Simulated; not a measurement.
Reaction (substitution at a C–C bond): `ClCC(Cl)(Cl)Cl` + H–F → `FC(Cl)(Cl)Cl` + `CCl`

Computed with an electronic-structure code on PBE0-D4/def2-TZVP structures; ΔE is electronic, products minus reactants. CCSD(T)/CBS is the MP2 limit (def2-TZVPP, def2-QZVPP) plus CCSD(T) − MP2 in def2-TZVPP, frozen cores. This one scheme is used for every species. Functionals use def2-TZVPP.

```tsv
level	ΔE (kJ/mol)
revPBE-D4	39.3
PBE0-D4	39.6
CAM-B3LYP-D4	31.2
revPBE	16.2
RPA@PBE/def2-TZVPP	46.6
HF/def2-SVP	17.2
HF/def2-TZVPP	19.4
MP2/CBS(def2)	73.0
```

Task: What does CCSD(T)/CBS give? (Estimate.)

Result: Computed: +57.0 kJ/mol. The listed levels differ from it by -17.7, -17.4, -25.8, -40.8, -10.4, -39.8, -37.6, 16.0 kJ/mol.

Task: What do rigid-rotor, harmonic-oscillator terms from PBE0-D4/def2-TZVP frequencies (298.15 K, 1 bar) make of the CCSD(T)/CBS value? (Estimate.)

Result: the program gave: ΔZPE = +2.7 kJ/mol, ΔH = +56.9 kJ/mol, ΔS = 13 J/(mol·K), ΔG = +53.1 kJ/mol.

Largest T1 diagnostic among the species: 0.011.

At CCSD(T), def2-SVP lies −16.6 kJ/mol from the extrapolated value and def2-TZVPP −5.7 kJ/mol. Leaving LDA and LC-ωPBE aside and taking each functional with its dispersion term where it has one, the values, not all of them listed here, spread over 19.7 kJ/mol, from B97M-V to PBE-QIDH. LDA lies +13.6 kJ/mol from PBE without D4. The D4 term adds +16.4 kJ/mol with B3LYP and +8.9 kJ/mol with PBE0; it sums over pairs of atoms, weighted by their polarisabilities, and B3LYP, whose exchange is more repulsive, gets the larger term.

B3LYP here is the variant with VWN-RPA as its local correlation; programs differ in this.

CCSD(T)/CBS has its own doubt, a few kJ/mol and more with outer-core shells, so smaller differences from it don't rank the levels.

Wall-clock times of runs on species here (2 to 8 atoms): CCSD(T)/def2-SVP single point (4 runs), 0.15 to 6 s each; CAM-B3LYP-D4/def2-TZVPP single point (4 runs), 0.2 to 6 s each; PBE0-D4/def2-TZVP relaxation (4 runs), 0.76 to 43 s each; PBE0-D4/def2-TZVP vibrational analysis (4 runs), 1.2 s to 3.3 min each. They ran on 2 to 4 threads of Arm Neoverse V1 (where recorded). Some hosts were shared, so the times are rough. The program was a development build.
